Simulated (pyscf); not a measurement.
**Elimination: H₃Ge–SnH₃ → H₂Ge=SnH₂ + H₂**

Gas phase, singlet surface, charge 0. Bonds broken: Sn1–H3, Ge2–H6. Bonds formed: H3–H6. Optimised with ωB97X-D3(BJ)/def2-SVP in PySCF.

Transition state (Å):

```xyz
8

Sn    -1.7633    -0.6036    -0.0358
Ge    -0.5119     1.4927    -0.9748
H     -0.4286    -1.0956    -1.5357
H     -3.1197    -1.1380    -0.9572
H     -1.7964    -1.6190     1.3711
H     -0.3676    -0.1919    -1.9281
H      0.7971     1.2777    -0.1463
H     -1.0167     2.8902    -0.4921
```

One imaginary mode, 1049i cm⁻¹; descent along it reached the two sides named.

```
bond    change  reactant side (Å)  saddle  product side
------  ------  -----------------  ------  ------------
Sn1–H3  breaks              1.709   2.067           4.0
Ge2–H6  breaks              1.537   1.941           4.0
H3–H6    forms                4.0   0.987         0.760
```

Electronic energies relative to the reactant's lowest minimum found (kJ/mol):

```tsv
level	barrier	reaction energy	reverse barrier
ωB97X-D3(BJ)/def2-TZVP	289.0	+169.1	119.9
PBE/def2-TZVP	225.8	+125.4	100.4
r²SCAN/def2-TZVP	251.3	+141.6	109.7
B3LYP-D3(BJ)/def2-TZVP	250.2	+133.0	117.2
PBE0-D3(BJ)/def2-TZVP	257.7	+152.3	105.3
M06-2X/def2-TZVP	264.6	+145.3	119.2
ωB97M-D3(BJ)/def2-TZVP	278.5	+162.0	116.5
HF/def2-TZVP	345.4	+180.7	164.7
```

With ωB97M-D3(BJ)/def2-TZVP energies and thermal terms (ideal gas, 1 atm, RRHO with modes under 100 cm⁻¹ raised to 100, one conformer, R ln 2 for chiral ones without a mode under 150 cm⁻¹), in kJ/mol:

| T (K) | ΔH‡ | ΔG‡ | ΔH | ΔG |
|---|---|---|---|---|
| 298 | 263.6 | 260.4 | +151.7 | +114.6 |
| 600 | 263.0 | 257.4 | +154.2 | +75.7 |
| 900 | 262.5 | 254.8 | +153.4 | +36.6 |
| 1200 | 261.5 | 252.3 | +150.8 | -2.0 |

The same reactants have a lower exit, to SnH₂ [singlet] + GeH₄ (barrier +167.9 kJ/mol at ωB97M-D3(BJ)/def2-TZVP, against +278.5 kJ/mol here). H₂Ge=SnH₂ may be a fragile minimum: a first optimisation, from another start, lost the drawn bonds. H₂Ge=SnH₂ lies 69.2 kJ/mol over its isomer H₃Ge–SnH: [singlet] (electronic energy, ωB97M-D3(BJ)/def2-TZVP). One saddle was located; it need not be the lowest between these sides. One closed-shell reference is unstable to symmetry breaking; treat the single-reference values with care. Elements up to Kr have no core potential and no relativistic terms here. Elements past Kr carry the def2 core potentials, without spin-orbit coupling.
